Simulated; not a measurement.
The input, for the program:

```yaml
crystal:
  periodic: [false, false, false]
  atoms:
    - {symbol: B, position_ang: [0.000000, -0.044071, 0.132900]}
    - {symbol: H, position_ang: [0.000000, 1.278622, -1.810727]}
    - {symbol: H, position_ang: [0.000000, -0.044071, 1.307114]}
    - {symbol: H, position_ang: [0.000000, -0.761855, -0.921846]}
basis:
  gaussian: {orbitals: STO-3G}
total_charge: 1
magnetization: {spin_polarized: false, initial_magnetization: 1}
correlation: {active_space: {window: {electrons: 3, orbitals: 3}, states: [{multiplicity: 3, weights: [-1, 1]}]}}
```

```sh
$ dft run in.yaml --threads 1 --pin off --events-out ev --progress --plain --max-ram 2393MiB
```

Question: What does the program do with this input?

Answer: Refused. The input was made wrong on purpose (impossible set of states or weights), so the run isn't a sound calculation of what was asked.
```
Error: set 0 asks for 2 states and needs as many positive weights; it has [-1.0, 1.0]
```

Time and hardware: the run behind this (4 atoms in its input) lasted 0.03 s of wall time on one thread of Arm Neoverse V1. The host was shared with other jobs. The program was a development build.
